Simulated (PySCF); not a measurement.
# One shape, several levels: doublet C2H5NO+

Wanted: a comparison of 6 runs (U-r2SCAN/def2-SVP, U-revPBE/def2-SVP, U-wB97X/def2-SVP, UB3LYP/def2-SVP, UPBE0/def2-SVP, UTPSS/def2-SVP) of doublet C2H5NO+. Input form: a Python script.

The results are computed with PySCF 2.14.0.

2 further runs of the same task are left out: 2 set aside as unsound or not needed.

## (1) The structure to begin with

C2H5NO+ has 9 atoms, charge +1, and is taken as a doublet. As SMILES of the parent species, `C/C=N/O`. The shape is that of a GFN2-xTB optimisation. That shape belongs to the parent species and isn't relaxed for this state.

Bond lengths: C1–C2 1.484 Å, C2–N3 1.260 Å, N3–O4 1.395 Å, C1–H5 1.089 Å, C1–H6 1.086 Å, C1–H7 1.089 Å, C2–H8 1.092 Å, O4–H9 0.967 Å. Some angles: C1–C2–N3 120.0°, C2–N3–O4 115.7°, C1–C2–H8 117.8°, N3–C2–H8 122.2°, C2–C1–H5 109.7°, C2–C1–H6 110.3°, C2–C1–H7 109.8°, N3–O4–H9 104.2°, H5–C1–H6 109.6°, H5–C1–H7 107.9°.

## (2) A single-point energy at U-r2SCAN/def2-SVP (run 1)

run.py reads:

```python
from pyscf import gto, dft

molecule = gto.M(
    atom='''
C     -1.889556     1.116979     1.306368
C     -0.341417    -0.429195    -0.446429
N      2.033761    -0.272820    -0.391098
O      3.321194    -1.792783    -2.116985
H     -3.043820    -0.114517     2.484121
H     -0.678336     2.269977     2.496914
H     -3.157090     2.331185     0.230754
H     -1.329687    -1.678058    -1.757219
H      5.084970    -1.430768    -1.806427
''',
    verbose=4,
    basis='def2-svp',
    max_memory=1860,
    charge=1,
    unit='bohr',
    spin=1,
)

mf = dft.UKS(molecule)
mf.xc = 'r2scan'
mf.grids.level = 5
mf.conv_tol = 1e-10
mf.kernel()
if not mf.converged:
    mf = mf.newton().run(mf.mo_coeff, mf.mo_occ)

energy = mf.e_tot
print('E(%s) = %.9f' % ('R2SCAN', energy))
```

Started as:

```sh
$ OMP_NUM_THREADS=1 python run.py
```

Log:

```text
PySCF version 2.14.0

[... 61 lines left out ...]
WARN: HOMO -0.309607415999934 >= LUMO -0.309607415999936
[... 86 lines left out ...]
converged SCF energy = -208.499963460209  <S^2> = 0.75437339  2S+1 = 2.0043686
E(R2SCAN) = -208.499963460
```

Run time: 3 min. Hardware: 1 thread of Arm Neoverse N1, shared host; peak memory 0.49 GiB.

## (3) The energy at U-revPBE/def2-SVP (run 2)

run.py reads:

```python
from pyscf import gto, dft

mol = gto.Mole()
mol.atom = '''
C     -1.889556     1.116979     1.306368
C     -0.341417    -0.429195    -0.446429
N      2.033761    -0.272820    -0.391098
O      3.321194    -1.792783    -2.116985
H     -3.043820    -0.114517     2.484121
H     -0.678336     2.269977     2.496914
H     -3.157090     2.331185     0.230754
H     -1.329687    -1.678058    -1.757219
H      5.084970    -1.430768    -1.806427
'''
mol.basis = 'def2-svp'
mol.verbose = 4
mol.charge = 1
mol.unit = 'bohr'
mol.max_memory = 1860
mol.spin = 1
mol.build()

mf = dft.UKS(mol)
mf.xc = 'revpbe'
mf.conv_tol = 1e-10
mf.grids.level = 5
mf.kernel()
if not mf.converged:
    mf = mf.newton().run(mf.mo_coeff, mf.mo_occ)

e_tot = mf.e_tot
print('E(%s) = %.9f' % ('REVPBE', e_tot))
```

Started as:

```sh
$ OMP_NUM_THREADS=1 python run.py
```

Log:

```text
PySCF version 2.14.0

[... 133 lines left out ...]
converged SCF energy = -208.570247895762  <S^2> = 0.75250467  2S+1 = 2.0025031
E(REVPBE) = -208.570247896
```

Wall time 70 s (1 thread of Arm Neoverse N1, shared host); peak memory 0.42 GiB.

Runs 3 to 5 aren't shown in full; the table further down has their settings and results.

## (4) A single-point energy at UTPSS/def2-SVP (run 6)

input.py reads:

```python
from pyscf import gto, dft

mol = gto.M(
    atom=[
    ('C', (-0.999910, 0.591080, 0.691300)),
    ('C', (-0.180670, -0.227120, -0.236240)),
    ('N', (1.076220, -0.144370, -0.206960)),
    ('O', (1.757500, -0.948700, -1.120260)),
    ('H', (-1.610720, -0.060600, 1.314540)),
    ('H', (-0.358960, 1.201220, 1.321310)),
    ('H', (-1.670660, 1.233610, 0.122110)),
    ('H', (-0.703640, -0.887990, -0.929880)),
    ('H', (2.690850, -0.757130, -0.955920)),
],
    charge=1,
    spin=1,
    max_memory=1860,
    basis='def2-svp',
    verbose=3,
)

mf = dft.UKS(mol, xc='tpss')
mf.conv_tol = 1e-10
mf.grids.level = 5
mf.kernel()
if not mf.converged:
    mf = mf.newton().run(mf.mo_coeff, mf.mo_occ)

e_tot = mf.e_tot
print('E = %.10f Eh' % e_tot)
```

Started as:

```sh
$ OMP_NUM_THREADS=1 python input.py
```

Log:

```text
converged SCF energy = -208.65965700765  <S^2> = 0.75268748  2S+1 = 2.0026857
E = -208.6596570076 Eh
```

Wall time 2.7 min (1 thread of Arm Neoverse N1, shared host); peak memory 0.49 GiB.

## (5) Overview of the runs

```tsv
run	level	energy (Eh)	HOMO energy (eV)	LUMO energy (eV)	⟨S²⟩	wall time
1	U-r2SCAN/def2-SVP	-208.499963	-13.80	-13.12	0.754	3 min
2	U-revPBE/def2-SVP	-208.570248	-13.40	-13.17	0.753	70 s
3	U-wB97X/def2-SVP	-208.556112	-17.72	-10.07	0.756	98 s
4	UB3LYP/def2-SVP	-208.618362	-14.85	-12.52	0.753	82 s
5	UPBE0/def2-SVP	-208.378112	-15.15	-12.28	0.754	80 s
6	UTPSS/def2-SVP	-208.659657	-13.58	-13.13	0.753	2.7 min
```

## (6) Summary of results

| quantity | value |
| --- | --- |
| run 6: total energy | -208.65966 Eh |
| run 6: HOMO energy (highest over α and β) | -13.58 eV |
| run 6: LUMO energy (lowest over α and β) | -13.13 eV |
| run 6: ⟨S²⟩ | 0.753 |

In words: Totals of different functionals can't be ranked against each other. All runs together took 11 min, the longest 3 min.
